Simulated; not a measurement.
**Cost against result**

The pair of CH₃F (SMILES CF, atoms 1–5) and CH₃Cl (SMILES CCl, atoms 6–10), both closed shells, in one local arrangement (a lower one may exist), relaxed at PBE0-D4/def2-TZVP:

C1  (-0.307, 0.003, -1.979)
F2  (0.414, -0.969, -1.310)
H3  (0.347, 0.485, -2.708)
H4  (-0.668, 0.735, -1.254)
H5  (-1.149, -0.472, -2.487)
C6  (0.356, -0.079, 1.976)
Cl7  (-0.630, 1.359, 1.628)
H8  (-0.192, -0.709, 2.672)
H9  (1.293, 0.250, 2.420)
H10  (0.537, -0.604, 1.042)
(Å)

Interaction energies are counterpoise-corrected; the time is that of the whole pair.

Basis: as named in each row; cores frozen in the correlated methods. B3LYP uses VWN-RPA correlation. Extrapolation: Hartree–Fock as exp(−7.88 √X), correlation as X^−2.97.

Times are rough, for one single point on 4 threads of a shared host (AMD EPYC 9B14).

The estimate by CCSD(T) at an estimated basis limit (MP2 extrapolated from triple and quadruple zeta, plus CCSD(T) − MP2 in triple zeta) is -10.3 kJ/mol.

```csv
method,basis,time (s),interaction energy (kJ/mol),method less estimate
HF,STO-3G,under 1,-1.0,9.3
PBE-D4,STO-3G,under 1,-7.7,2.6
SPW92,def2-SVP,under 1,-14.8,-4.6
B3LYP-D4,6-31G,under 1,-12.7,-2.4
PBE-D4,def2-SVP,under 1,-10.7,-0.5
PBE0-D4,def2-SVP,under 1,-10.8,-0.5
PBE-D4,def2-TZVPPD,1,-10.5,-0.3
revPBE-D4,def2-TZVPPD,1,-8.5,1.8
wB97M-V,def2-SVP,2,-9.6,0.6
BLYP-D4,def2-TZVPPD,2,-9.1,1.2
PBE0-D4,def2-TZVPPD,2,-10.3,-0.1
CCSD(T),def2-SVP,2,-5.4,4.9
B3LYP-D4,def2-TZVPPD,2,-10.1,0.2
HSE06-D4,def2-TZVPPD,2,-10.3,-0.1
r2SCAN-D4,def2-TZVPPD,2,-9.2,1.1
B2PLYP,def2-TZVPPD,4,-6.9,3.4
wB97X-V,def2-TZVPPD,4,-10.2,0.1
wB97M-V,def2-TZVPPD,4,-9.8,0.5
B97M-V,def2-TZVPPD,5,-9.9,0.4
MP2,def2-QZVPPD,13,-9.7,0.5
CCSD(T),def2-TZVPPD,94,-9.1,1.2
```

The T1 diagnostic stays at or below 0.011.
